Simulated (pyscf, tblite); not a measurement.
## Routes from HF + F–SiH: [singlet]

Candidate steps break at most two bonds and form at most two. Each was searched with GFN2-xTB (tblite) first. Optimised with ωB97X-D3(BJ)/def2-SVP in PySCF. Energies: ωB97M-D3(BJ)/def2-TZVP, kcal/mol, from the separated reactants, singlet surface; ΔG‡ with ideal gas, 1 atm, RRHO with modes under 100 cm⁻¹ raised to 100, one conformer, R ln 2 for chiral ones without a mode under 150 cm⁻¹.

```
products                                type   ΔE‡     ΔE  ΔG‡ 298 K  ΔG‡ 900 K  ν‡ (cm⁻¹)
----------------------  --------------------  ----  -----  ---------  ---------  ---------
F–Si:–F [singlet] + H₂  four-centre exchange  -0.9  -47.9        7.9       27.9      1059i
F–SiH: [singlet] + HF   four-centre exchange   2.7    0.0       12.4       34.1       604i
```

Row 1: On the reactant side the descent ends in a complex, 6.6 kcal/mol under the separated species and 6.1 kcal/mol under the saddle at ωB97X-D3(BJ)/def2-TZVP. Row 2: On the reactant side the descent ends in a complex, 6.6 kcal/mol under the separated species and 9.3 kcal/mol under the saddle at ωB97X-D3(BJ)/def2-TZVP. On the product side the descent ends in a complex, 6.6 kcal/mol under the separated species and 9.3 kcal/mol under the saddle at ωB97X-D3(BJ)/def2-TZVP. 

Candidates for which no direct saddle was found, with how the search ended (this doesn't prove that none exists):
- SiH₂ + F–F: saddle found joins the same species on both sides

Plain bond fissions and candidates not yet searched are not listed, and one of them may be faster. Each barrier is that of the saddle found; lower ones may exist.
